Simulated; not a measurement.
We consider chalcopyrite AgGaS₂, described by BLYP (plane waves, PAW).

Input:

Input:
```yaml
crystal:
  lattice:
    - [-2.989162541, 2.989162541, 5.4901119982]
    - [2.989162541, -2.989162541, 5.4901119982]
    - [2.989162541, 2.989162541, -5.4901119982]
  atoms:
    - { symbol: Ga, position: [0.5, 0.5, 0.0] }
    - { symbol: Ga, position: [0.25, 0.75, 0.5] }
    - { symbol: Ag, position: [0.0, 0.0, 0.0] }
    - { symbol: Ag, position: [0.75, 0.25, 0.5] }
    - { symbol: S, position: [0.875, 0.8352991755, 0.4602991755] }
    - { symbol: S, position: [0.1647008245, 0.625, 0.0397008245] }
    - { symbol: S, position: [0.375, 0.4147008245, 0.5397008245] }
    - { symbol: S, position: [0.5852991755, 0.125, 0.9602991755] }
basis:
  ecutwfc: 520
  ecutrho_ratio: 4
  xc_grid: 2
kpoints:
  mp_grid: { grid: [8, 8, 8] }
hamiltonian:
  xc: blyp
  dispersion: none
  pseudopotentials: { kind: paw }
scf:
  occupations: { method: fermi_dirac, width: 0.01 }
output:
  forces: true
  stress: true
  eigenvalues: true
relax:
  f_tol: 0.004
  escape_saddle: false
  max_steps: 80
  cell: { stress_tol: 0.02, fix: [volume] }
```

From the output:

```
Relaxation: its limit of steps is 80 (relax.max_steps)
Crystal: 8 atoms, lattice volume = 196.219 Å³
Basis set: ecut = 520 eV, 5277 PW (Γ), exchange–correlation on 108×108×108 points (8 copies of the dense FFT grid, shifted against one another)
Bands: 53, of which v1, the nominal top of the filled ones, is band 44 counted from 1 (43 counted from 0)
Symmetry: 8 space group operations
Space group: I-42d (ITA 122), of the structure as read, at distance tolerance 5.8e-5 Å
k-points: 59 of 512 (time reversal used)
Functional: x = b88, c = lyp
SCF iter   1: F=—  HF=-26428.155666 eV  |F-HF|=—  |Δ(HF+E_count)|=         —  Δρ=5.79e-3  dr2=7.22e-2
SCF iter   2: F=—  HF=-26428.137406 eV  |F-HF|=—  |Δ(HF+E_count)|=   1.83e-2  Δρ=2.37e-3  dr2=1.11e-2
  ...
SCF 1 converged in 8 iterations: F = -26428.133702 eV  dr2 = 1.04e-8
Crystal: 8 atoms, lattice volume = 196.219 Å³
Basis set: ecut = 520 eV, 5261 PW (Γ), exchange–correlation on 108×108×108 points (8 copies of the dense FFT grid, shifted against one another)
Initial density: handed on by an earlier stage of this run
SCF 2 converged in 5 iterations: F = -26428.135591 eV  dr2 = 5.39e-8
Crystal: 8 atoms, lattice volume = 196.219 Å³
SCF 3 converged in 5 iterations: F = -26428.135693 eV  dr2 = 5.83e-9
Crystal: 8 atoms, lattice volume = 196.219 Å³
SCF iter   5: F=—  HF=-26428.135694 eV  |F-HF|=—  |Δ(HF+E_count)|=   8.53e-9  Δρ=1.72e-7  dr2=4.81e-11
SCF iter   6: F=-26428.135694 eV  HF=-26428.135694 eV  |F-HF|=0.00e0  |Δ(HF+E_count)|=   1.66e-9  Δρ=5.29e-8  dr2=4.05e-12
SCF 4 converged in 6 iterations: F = -26428.135694 eV  dr2 = 4.05e-12
SCF converged after 6 iterations
Free energy (F): -26428.135694 eV
Internal energy: -26428.135694 eV  (E = F + TS)
E sigma→0 (E₀):  -26428.135694 eV
Fermi energy:    6.126412 eV
--- Forces (eV/Å), atoms counted from 1 ---
  atom   1  Ga    -0.00000000     0.00000000    -0.00000000
  atom   2  Ga    -0.00000000     0.00000000    -0.00000000
  atom   3  Ag     0.00000000     0.00000000    -0.00000000
  atom   4  Ag     0.00000000     0.00000000    -0.00000000
  atom   5  S     -0.00114681    -0.00000000     0.00000000
  atom   6  S     -0.00000000     0.00114681     0.00000000
  atom   7  S      0.00114681    -0.00000000     0.00000000
  atom   8  S     -0.00000000    -0.00114681     0.00000000
--- Stress (GPa, compression-positive) ---
       -1.793256      -0.000000       0.000000
       -0.000000      -1.793256       0.000000
        0.000000       0.000000      -1.808704
  P = ⅓ Tr σ = -1.7984 GPa (-17.984 kbar)
```

The cell is one volume of an energy–volume scan, off the minimum.

The PAW data were made under PBE.

Note: the cell is over a tenth larger than the published one: its volume was set by the scan and held fixed, and the negative pressure shows that it is stretched beyond BLYP's own minimum. The excess is therefore not BLYP's overestimate alone.

Cost on a shared machine: around 6 core-minutes (rough).
